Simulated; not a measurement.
Job for the program: R-r2SCAN/def2-TZVPPD on C2H6O (SMILES CCO) with ghost functions, monomers drawn apart or pushed together. Files ending in .json are basis or fitting sets from the Basis Set Exchange.

Input:
```yaml
crystal:
  periodic: [false, false, false]
  atoms:
    - {symbol: C, position_ang: [0.76879594, 1.00117848, 3.37081454]}
    - {symbol: C, position_ang: [0.45119846, -0.46276115, 3.13711881]}
    - {symbol: O, position_ang: [-0.53500044, -0.65650960, 2.10840658]}
    - {symbol: H, position_ang: [1.54254259, 1.10238239, 4.13460123]}
    - {symbol: H, position_ang: [-0.11384303, 1.54409866, 3.71984415]}
    - {symbol: H, position_ang: [1.12473327, 1.47078518, 2.45337604]}
    - {symbol: H, position_ang: [1.33088215, -1.00038090, 2.78435953]}
    - {symbol: H, position_ang: [0.10984329, -0.94554668, 4.05769447]}
    - {symbol: H, position_ang: [-1.32500251, -0.14907445, 2.32877077]}
basis:
  gaussian:
    orbitals: def2-TZVPPD.json
    ghost_atoms:
      - {symbol: Cl, position_ang: [0.79746474, 0.13762969, -0.34274770]}
      - {symbol: H, position_ang: [0.13752895, -0.23834519, 0.73026546]}
hamiltonian:
  xc: {name: r2SCAN}
scf: {lower_state_search: off}
```

The log:

```
WARN dft: RAYON_NUM_THREADS=1 ignored (pool sized by the plan → 1); use --threads N
Functional definition: r2SCAN
these checks for a lower state are left out or cut short: stability, starts, cluster_reference, orbital_swaps, neighbouring_geometries, increment
integrals: 0.22 GiB planned
1261 factors; their error is unknown
mean field: 1.63 GiB planned
mean field evaluation 1: about -4209.0656 eV, gradient 6.6e1 eV
mean field evaluation 2: about -4197.3340 eV, gradient 9.9e1 eV
mean field evaluation 4: about -4218.1238 eV, gradient 6.4e0 eV
mean field evaluation 8: about -4218.2108 eV, gradient 2.1e-1 eV
mean field evaluation 16: about -4218.1757 eV, gradient 8.3e-5 eV
mean field -4218.17566615 eV, -155.0150965488 hartree, gradient 6.2e-6 eV, S^2 0.000000; 0 other end points of the search recorded, 0 dependent functions left out
reference -4218.17568069 eV, -155.0150970833 hartree; 13, 13 occupied and 271, 271 virtual orbitals, 1261 factors
Total energy: -4218.17568069 eV, -155.0150970833 hartree
Checks for a lower state left out: stability, starts, cluster_reference, orbital_swaps, neighbouring_geometries, increment
```

The run converged.

Cost: around 8 core-seconds (rough).
